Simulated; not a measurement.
Cost and result for the atomization energy of C₅H₈ (`C=C=C(C)C`) (13 atoms, 12 bonds).

```tsv
atom	x (Å)	y (Å)	z (Å)
C1	-2.3094	-0.6180	-0.2070
C2	-1.0570	-0.2829	-0.0950
C3	0.1979	0.0529	0.0176
C4	0.6511	1.4722	-0.1667
C5	1.2571	-0.9616	0.3377
H6	-2.9776	-0.6072	0.6493
H7	-2.7319	-0.9206	-1.1608
H8	1.1468	1.8362	0.7393
H9	-0.1830	2.1346	-0.3954
H10	1.3815	1.5381	-0.9799
H11	1.7766	-0.6931	1.2636
H12	2.0113	-0.9906	-0.4557
H13	0.8365	-1.9599	0.4531
```

The species carries charge 0 and has multiplicity 1. Geometry: relaxed with PBE0-D4/def2-TZVP. Program: an electronic-structure code. All runs use 4 threads of an Arm Neoverse V1 on a shared host. Times are those of one run each, without the atoms' runs, and a repeat can differ threefold. Electronic energies, without spin–orbit coupling; frozen cores. CCSD(T)/CBS adds CCSD(T) − MP2 in def2-TZVPP to the MP2 limit, and its time is that of the two runs behind it. T1 = 0.011. HSE06 is the plane-wave form, built on full-range PBE exchange.

CCSD(T)/CBS is a level of theory with its own doubt, some kJ/mol a heavy atom from the limit and from the frozen cores, so smaller differences don't rank the functionals.

```
                             level  functions  atomization (kJ/mol)  difference from CCSD(T)/CBS  per bond
                    MP2/def2-QZVPP        525                5441.4                         24.9       2.1
                 CCSD(T)/CBS(def2)          –                5416.5                          0.0       0.0
r2SCAN-D4/def2-TZVPP (with forces)        267                5451.4                         34.9       2.9
           CAM-B3LYP-D4/def2-TZVPP        267                5455.1                         38.6       3.2
                 B97M-V/def2-TZVPP        267                5446.8                         30.3       2.5
             r2SCANh-D4/def2-TZVPP        267                5424.5                          8.0       0.7
                CCSD(T)/def2-TZVPP        267                5301.0                       -115.5      -9.6
                  CCSD(T)/def2-SVP        110                5227.8                       -188.7     -15.7
              revPBE-D4/def2-TZVPP        267                5447.0                         30.5       2.5
               HSE06-D4/def2-TZVPP        267                5488.2                         71.7       6.0
                 B2PLYP/def2-TZVPP        267                5389.2                        -27.3      -2.3
            LDA (SPW92)/def2-TZVPP        267                6186.0                        769.5      64.1
               PBE-QIDH/def2-TZVPP        267                5425.8                          9.3       0.8
```

(1) Order the runs by time, with rough figures. (An estimate is asked.)

Results:

(1) The program gave: LDA (SPW92)/def2-TZVPP 1.4 s; revPBE-D4/def2-TZVPP 2.3 s; HSE06-D4/def2-TZVPP 3.1 s; CAM-B3LYP-D4/def2-TZVPP 3.4 s; r2SCAN-D4/def2-TZVPP (with forces) 4.9 s; r2SCANh-D4/def2-TZVPP 4.9 s; B2PLYP/def2-TZVPP 5.5 s; PBE-QIDH/def2-TZVPP 6 s; CCSD(T)/def2-SVP 6.5 s; B97M-V/def2-TZVPP 9.5 s; MP2/def2-QZVPP 29 s; CCSD(T)/def2-TZVPP 3.2 min; CCSD(T)/CBS(def2) 3.6 min.

From r2SCAN to r2SCAN0 (25 % exact exchange), in def2-TZVPP and without D4, the atomization energy moves by −66.0 kJ/mol: exact exchange takes away binding that semilocal exchange gives to molecules. In def2-TZVPP, CCSD(T) changes the Hartree–Fock value by +1225.4 kJ/mol (the triples alone add +76.5 kJ/mol) and MP2 changes it by +1298.1 kJ/mol; breaking electron pairs costs correlation energy, which Hartree–Fock lacks. At CCSD(T), def2-SVP lies −188.7 kJ/mol from the extrapolated value and def2-TZVPP −115.4 kJ/mol: correlation converges slowly with the basis, and small sets miss more of it in the bonded molecule than in its fragments.
